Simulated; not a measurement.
Group exchange: C2H7N + C2H5NO → C2H8N2 + C2H4O

Species: C2H7N (ethanamine) `CCN`, singlet; C2H5NO (acetamide) `CC(N)=O`, singlet; C2H8N2 (ethylhydrazine) `CCNN`, singlet; C2H4O (acetaldehyde) `CC=O`, singlet. The partners trade H for NH2: N–H and C–NH2 bonds give way to N–NH2 and C–H.

Shapes, held fixed at every level: PBE0-D4/def2-TZVP. Flexible molecules stand in one conformer, not always the lowest. Programs: an electronic-structure code. Electronic energies: no zero-point or thermal term.

```csv
level,kind,ΔE (kJ/mol),less CCSD(T)/CBS estimate
PBE-D4/def2-TZVPP,GGA,+191.1,+0.8
PBE0-D4/def2-TZVPP,global hybrid,+195.0,+4.7
wB97M-V/def2-TZVPP,range-separated hybrid,+191.9,+1.6
B2PLYP/def2-TZVPP,double hybrid,+194.1,+3.8
MP2/def2-TZVPP,perturbation theory,+197.9,+7.6
CCSD(T)/def2-TZVPP,coupled cluster or CI,+187.9,-2.4
CCSD/def2-TZVPP,coupled cluster or CI,+188.1,-2.2
CCSD(T)/CBS estimate,coupled cluster or CI,+190.3,0.0
```

The highest level, CCSD(T)/CBS estimate, gives ΔE = +190.3 kJ/mol; the levels span +187.9 to +197.9. The column of differences is taken from that level and isn't an error. No measured value is set beside it here. The CBS estimate extrapolates MP2 from def2-TZVPP and def2-QZVPP and adds CCSD(T) − MP2 in the triple-zeta set, cores frozen.

Run times: 23 of the runs behind this (inputs of 7 to 12 atoms) needed 0.75 s to 2 min of wall time each (median 2.9 s), on 2 to 4 threads of Arm Neoverse V1 (where recorded). Some hosts were shared, and the program was a development build.
